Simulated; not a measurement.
Input for the program: R-BHLYP/def2-TZVPP on C4H4S (SMILES c1ccsc1), 2S+1 = 1, a spin state set in the input, which need not be the lowest, at the other state's geometry.

Input:
```yaml
crystal:
  periodic: [false, false, false]
  atoms:
    - {symbol: C, position_ang: [0.41566334, -1.30810446, 0.59702912]}
    - {symbol: C, position_ang: [-0.90369258, -1.10625505, 0.44709791]}
    - {symbol: C, position_ang: [-1.22167958, 0.16296203, -0.20818450]}
    - {symbol: S, position_ang: [0.22222339, 1.17469358, -0.37404178]}
    - {symbol: C, position_ang: [1.22982011, -0.21209503, 0.07040320]}
    - {symbol: H, position_ang: [0.86190036, -2.18697410, 1.04050236]}
    - {symbol: H, position_ang: [-1.67540388, -1.79878973, 0.75216386]}
    - {symbol: H, position_ang: [-2.06746543, 0.31261399, -0.86578140]}
    - {symbol: H, position_ang: [2.20472705, -0.34099244, -0.38029072]}
basis:
  gaussian:
    orbitals: def2-TZVPP
hamiltonian:
  xc: {name: BHLYP}
```

The head of its log:

```
WARN dft: RAYON_NUM_THREADS=6 ignored (pool sized by the plan → 6); use --threads N
Functional definition: BHLYP
integrals: 0.15 GiB planned
1455 factors; their error is unknown
mean field: 1.43 GiB planned
mean field evaluation 1: about -15037.8130 eV, gradient 5.6e1 eV
mean field evaluation 2: about -15031.9512 eV, gradient 7.3e1 eV
```

**Question.** Predict the final total energy.

**Answer.** -552.9229 hartree.
